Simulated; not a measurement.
Nudged elastic band run: BH6P

The input (input.yaml):

```yaml
crystal:
  periodic: [false, false, false]
  atoms:
    - { symbol: B, position_ang: [-0.029825, 0.800048, -0.146196] }
    - { symbol: H, position_ang: [-0.05303, 1.255996, 0.950988] }
    - { symbol: H, position_ang: [1.009039, 0.634869, -0.699161] }
    - { symbol: H, position_ang: [-1.04578, 0.512148, -0.691485] }
    - { symbol: P, position_ang: [0.22782, -3.39604, 1.198959] }
    - { symbol: H, position_ang: [-0.551674, -3.097276, 0.071311] }
    - { symbol: H, position_ang: [1.430028, -2.912189, 0.661541] }
    - { symbol: H, position_ang: [-0.089578, -2.219956, 1.896342] }
basis:
  gaussian: { orbitals: "6-31G*" }
hamiltonian:
  xc: hf
neb:
  order_check: false
  images: 5
  f_tol: 0.05
  max_iterations: 60
  initial_path: linear
  final_atoms:
    - { symbol: B, position_ang: [0.19669914, -0.85937403, -0.51084296] }
    - { symbol: H, position_ang: [-0.45892473, 1.36928859, 2.78051001] }
    - { symbol: H, position_ang: [1.15607173, -0.16053506, -0.5240506] }
    - { symbol: H, position_ang: [-0.86066736, -0.41734409, -0.81998873] }
    - { symbol: P, position_ang: [0.31755059, -2.62324659, 0.1925728] }
    - { symbol: H, position_ang: [-0.55567512, -3.34775159, -0.62522501] }
    - { symbol: H, position_ang: [1.53619428, -3.0817916, -0.31817015] }
    - { symbol: H, position_ang: [-0.43424854, 0.69835436, 3.06749364] }
```

Launched with:

```bash
$ dft run input.yaml --threads 1 --pin off --max-ram 2048MiB --backend cpu --events-out ev --progress --plain --runs-dir out
```

Output, in part (warnings, iteration lines, the closing report on the highest movable image, with atoms numbered from 0):

```
NEB end point (image 0): max|allowed force component| = 4.610e-3 eV/Å (the criterion of neb.relax_end_points is 1.000e-2)
NEB end point (image 6): max|allowed force component| = 4.817e-3 eV/Å (the criterion of neb.relax_end_points is 1.000e-2)
NEB iter   1: max|band force component| = 5.196e0 eV/Å  barrier→ = 10.0857 eV  barrier← = 9.8912 eV  Δτ_max = 0.2000 Å  (234 SCF iters)
NEB iter   2: max|band force component| = 5.563e0 eV/Å  barrier→ = 8.1665 eV  barrier← = 7.9720 eV  Δτ_max = 0.2000 Å  (146 SCF iters)
NEB iter   3: max|band force component| = 6.811e0 eV/Å  barrier→ = 6.6498 eV  barrier← = 6.4554 eV  Δτ_max = 0.1001 Å  (127 SCF iters)
NEB iter   4: max|band force component| = 5.250e0 eV/Å  barrier→ = 6.0056 eV  barrier← = 5.8111 eV  Δτ_max = 0.2000 Å  (123 SCF iters)
NEB iter   5: max|band force component| = 4.056e0 eV/Å  barrier→ = 4.5365 eV  barrier← = 4.3420 eV  Δτ_max = 0.2000 Å  (126 SCF iters)
NEB iter   6: max|band force component| = 2.540e0 eV/Å  barrier→ = 3.2477 eV  barrier← = 3.0532 eV  Δτ_max = 0.2000 Å  (126 SCF iters)
NEB iter   7: max|band force component| = 4.403e0 eV/Å  barrier→ = 2.5998 eV  barrier← = 2.4053 eV  Δτ_max = 0.1021 Å  (131 SCF iters)
NEB iter   8: max|band force component| = 2.294e0 eV/Å  barrier→ = 2.0928 eV  barrier← = 1.8983 eV  Δτ_max = 0.1511 Å  (117 SCF iters)
NEB iter   9: max|band force component| = 2.586e0 eV/Å  barrier→ = 1.8135 eV  barrier← = 1.6191 eV  Δτ_max = 0.1973 Å  (117 SCF iters)
NEB iter  10: max|band force component| = 8.331e-1 eV/Å  barrier→ = 1.1432 eV  barrier← = 0.9487 eV  Δτ_max = 0.2000 Å  (122 SCF iters)
NEB iter  11: max|band force component| = 2.682e0 eV/Å  barrier→ = 1.5381 eV  barrier← = 1.3436 eV  Δτ_max = 0.0990 Å  (122 SCF iters)
NEB iter  12: max|band force component| = 5.472e-1 eV/Å  barrier→ = 1.3220 eV  barrier← = 1.1275 eV  Δτ_max = 0.1191 Å  (112 SCF iters)
NEB iter  13: max|band force component| = 1.002e0 eV/Å  barrier→ = 1.2445 eV  barrier← = 1.0500 eV  CI = image 3  Δτ_max = 0.1987 Å  (114 SCF iters)
NEB iter  14: max|band force component| = 1.220e0 eV/Å  barrier→ = 1.3745 eV  barrier← = 1.1800 eV  CI = image 3  Δτ_max = 0.1989 Å  (119 SCF iters)
NEB iter  15: max|band force component| = 1.348e0 eV/Å  barrier→ = 1.5339 eV  barrier← = 1.3395 eV  CI = image 3  Δτ_max = 0.1969 Å  (120 SCF iters)
NEB iter  16: max|band force component| = 1.315e0 eV/Å  barrier→ = 1.7476 eV  barrier← = 1.5532 eV  CI = image 3  Δτ_max = 0.1990 Å  (125 SCF iters)
NEB iter  17: max|band force component| = 6.996e-1 eV/Å  barrier→ = 1.7131 eV  barrier← = 1.5186 eV  CI = image 3  Δτ_max = 0.1973 Å  (119 SCF iters)
NEB iter  18: max|band force component| = 3.370e-1 eV/Å  barrier→ = 1.7084 eV  barrier← = 1.5139 eV  CI = image 3  Δτ_max = 0.0800 Å  (117 SCF iters)
NEB iter  19: max|band force component| = 1.903e-1 eV/Å  barrier→ = 1.6952 eV  barrier← = 1.5007 eV  CI = image 3  Δτ_max = 0.0633 Å  (116 SCF iters)
NEB iter  20: max|band force component| = 1.791e-1 eV/Å  barrier→ = 1.6942 eV  barrier← = 1.4997 eV  CI = image 3  Δτ_max = 0.0316 Å  (117 SCF iters)
NEB iter  21: max|band force component| = 1.149e-1 eV/Å  barrier→ = 1.6929 eV  barrier← = 1.4984 eV  CI = image 3  Δτ_max = 0.0316 Å  (117 SCF iters)
NEB iter  22: max|band force component| = 7.148e-2 eV/Å  barrier→ = 1.6922 eV  barrier← = 1.4978 eV  CI = image 3  Δτ_max = 0.0316 Å  (113 SCF iters)
NEB iter  23: max|band force component| = 5.758e-2 eV/Å  barrier→ = 1.6921 eV  barrier← = 1.4976 eV  CI = image 3  Δτ_max = 0.0316 Å  (112 SCF iters)
NEB iter  24: max|band force component| = 1.445e-1 eV/Å  barrier→ = 1.6921 eV  barrier← = 1.4976 eV  CI = image 3  Δτ_max = 0.0158 Å  (112 SCF iters)
NEB iter  25: max|band force component| = 1.336e-1 eV/Å  barrier→ = 1.6920 eV  barrier← = 1.4976 eV  CI = image 3  Δτ_max = 0.0079 Å  (99 SCF iters)
NEB iter  26: max|band force component| = 7.063e-3 eV/Å  barrier→ = 1.6920 eV  barrier← = 1.4976 eV  CI = image 3  Δτ_max = 0.0000 Å  (223 SCF iters)
Total energy: -10034.90402196 eV, -368.7759209046 hartree
Atom 0 at    -0.054866    -0.263824     0.287525 Å, force    -0.004340     0.001431    -0.007833 eV/Å
Atom 1 at     0.081668     0.286083     1.413758 Å, force    -0.000043    -0.001199     0.000150 eV/Å
Atom 2 at     0.895763    -0.000262    -0.366173 Å, force     0.000854    -0.001010     0.001562 eV/Å
Atom 3 at    -1.193326    -0.100948    -0.006971 Å, force     0.000182     0.000934     0.001446 eV/Å
Atom 4 at    -0.038166    -2.405787     0.645868 Å, force     0.003712     0.001478     0.001572 eV/Å
Atom 5 at    -0.262255    -2.528491    -0.726977 Å, force    -0.000193     0.001741    -0.000626 eV/Å
Atom 6 at     1.347614    -2.603463     0.580565 Å, force    -0.000234    -0.002970     0.000156 eV/Å
Atom 7 at     0.120568    -0.805709     1.414705 Å, force     0.000063    -0.000404     0.003573 eV/Å
Dipole moment:     0.146929    -0.090104     0.099326 e Å
```

The forces met the threshold. Neighbouring images differ by up to 1.5 eV, so the band resolves the path poorly. Another band between the same ends (5 images) ends at a top of the same energy, where a vibrational analysis finds 1 clearly imaginary mode. The orbitals stay closed-shell, which can raise the energy where a bond breaks towards radicals; this wasn't checked here.

Final band (atoms are numbered from 1 in the order of the input):

| image | path coordinate (Å) | energy (eV) | B1–H2 (Å) | P5–H8 (Å) | B1–P5 (Å) |
| --- | --- | --- | --- | --- | --- |
| 0 | 0.00 | 0.00 | 1.19 | 1.40 | 4.41 |
| 1 | 1.05 | 0.01 | 1.19 | 1.40 | 3.84 |
| 2 | 2.11 | 0.19 | 1.19 | 1.41 | 3.06 |
| 3 | 3.16 | 1.69 | 1.26 | 1.78 | 2.17 |
| 4 | 4.41 | 0.53 | 2.22 | 2.70 | 1.94 |
| 5 | 5.65 | 0.22 | 3.08 | 3.50 | 1.91 |
| 6 | 6.90 | 0.19 | 4.03 | 4.46 | 1.90 |

The run took 62 s on 1 thread of Arm Neoverse V1, with other jobs on the host, peak memory 0.089 GiB.
